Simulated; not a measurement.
The gradient vanishes at this geometry of [ethane]+ (point group C2h).

```xyz
8

C     -0.7187     0.1051    -0.0322
C      0.7187    -0.1051     0.0322
H     -1.2318    -0.6703    -0.6454
H     -0.9830     1.1806    -0.1508
H     -1.3580    -0.0589     0.9057
H      0.9830    -1.1806     0.1508
H      1.2318     0.6703     0.6454
H      1.3580     0.0589    -0.9057
```
Charge +1, spin multiplicity 2.

A frequency calculation with PBE/def2-TZVP, unrestricted follows. What does it show?

Saddle of order 2, 562i, 76i cm⁻¹. Vibrational wavenumbers (cm⁻¹): 562i, 76i, 567, 597, 817, 846, 1095, 1163, 1271, 1281, 1325, 1339 (the lowest ones). The lowest imaginary mode moves mainly H8, H5, H3, H7, H4. Stepping along it and relaxing lowers the energy by 4.66 kJ/mol: the bonds are kept (that point against this one: sorted bond angles differing by up to 16°; H–C–C–H torsions 47/87° against 41/70°), and the point group is then C2h (minimum). At the final point <S²> = 0.75.
